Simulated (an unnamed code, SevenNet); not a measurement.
Quasi-harmonic linear expansion coefficient at 300 K (×10⁻⁶/K) of solids drawn from the class of tetrahedrally bonded semiconductors and semimetals, at two levels: the machine-learned potential SevenNet-0 (trained on PBE and PBE+U data), and PBE in the unnamed code (PAW).

| solid | SevenNet-0 | PBE | shift (%) |
|---|---|---|---|
| zinc-blende AlN (metastable phase) | 3.53 | 3.56 | +0.8 |
| cubic BN | 1.50 | 1.92 | +28 |
| zinc-blende AgI (metastable phase) | 10.3 | 18.5 | +80 |
| zinc-blende AlP | -0.926 | 3.81 | sign changes |
| zinc-blende ZnS | 5.90 | 8.84 | +50 |
| zinc-blende BAs | 3.92 | 4.54 | +15.8 |
| zinc-blende BP | 2.23 | 3.25 | +46 |

For zinc-blende AlP, SevenNet-0 gives contraction on heating and PBE expansion, so a shift in per cent has no meaning there. The other shifts run from +0.8 % to +80 %.

Of 7 rows, PBE is the larger in 7 and the smaller in 0.

The unnamed code's runs of these crystals have no spin polarisation.

Spin–orbit coupling is left out, also for the solids with elements from indium on (zinc-blende AgI); its size isn't shown.

Each level is taken at its own relaxed cell. The unnamed code's density-functional and Hartree–Fock values are scalar-relativistic unless marked +SOC, with PAW data made under PBE.

The unnamed code is a first-principles code.
